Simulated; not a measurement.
A run for the program: R-B97M-V/def2-TZVPPD on NH3 (SMILES N) with ghost functions. Files ending in .json are basis or fitting sets from the Basis Set Exchange.

Input:
```yaml
crystal:
  periodic: [false, false, false]
  atoms:
    - {symbol: N, position_ang: [0.12295515, -0.08712477, -0.16612172]}
    - {symbol: H, position_ang: [0.32890160, 0.70779345, -0.76037602]}
    - {symbol: H, position_ang: [0.72356996, -0.84903293, -0.45978954]}
    - {symbol: H, position_ang: [-0.83349680, -0.36547020, -0.35436487]}
basis:
  gaussian:
    orbitals: def2-TZVPPD.json
    ghost_atoms:
      - {symbol: C, position_ang: [-0.43537033, -0.30962806, 4.14031806]}
      - {symbol: C, position_ang: [0.35883512, 0.42375914, 3.37288789]}
      - {symbol: H, position_ang: [-1.12624074, -1.02896417, 3.71566354]}
      - {symbol: H, position_ang: [-0.43107529, -0.22507354, 5.22087145]}
      - {symbol: H, position_ang: [1.04711611, 1.14088674, 3.80678941]}
      - {symbol: H, position_ang: [0.35193704, 0.33548621, 2.29159890]}
hamiltonian:
  xc: {name: B97M-V}
scf: {lower_state_search: off}
```

Output:

```
WARN dft: RAYON_NUM_THREADS=1 ignored (pool sized by the plan → 1); use --threads N
Functional definition: B97M-V
these checks for a lower state are left out or cut short: stability, starts, cluster_reference, orbital_swaps, neighbouring_geometries, increment
integrals: 0.10 GiB planned
876 factors; their error is unknown
mean field: 0.96 GiB planned
mean field evaluation 1: about -1533.2095 eV, gradient 5.7e1 eV
mean field evaluation 2: about -1519.3522 eV, gradient 9.0e1 eV
mean field evaluation 4: about -1539.4406 eV, gradient 9.2e-1 eV
mean field evaluation 8: about -1539.4366 eV, gradient 2.8e-1 eV
mean field evaluation 16: about -1539.4367 eV, gradient 5.5e-6 eV
mean field -1539.43667374 eV, -56.5732542923 hartree, gradient 7.1e-6 eV, S^2 0.000000; 0 other end points of the search recorded, 0 dependent functions left out
reference -1539.43672726 eV, -56.5732562590 hartree; 5, 5 occupied and 225, 225 virtual orbitals, 876 factors
Total energy: -1539.43672726 eV, -56.5732562590 hartree
Checks for a lower state left out: stability, starts, cluster_reference, orbital_swaps, neighbouring_geometries, increment
```

The run converged.

Cost: around 5 core-seconds (rough).
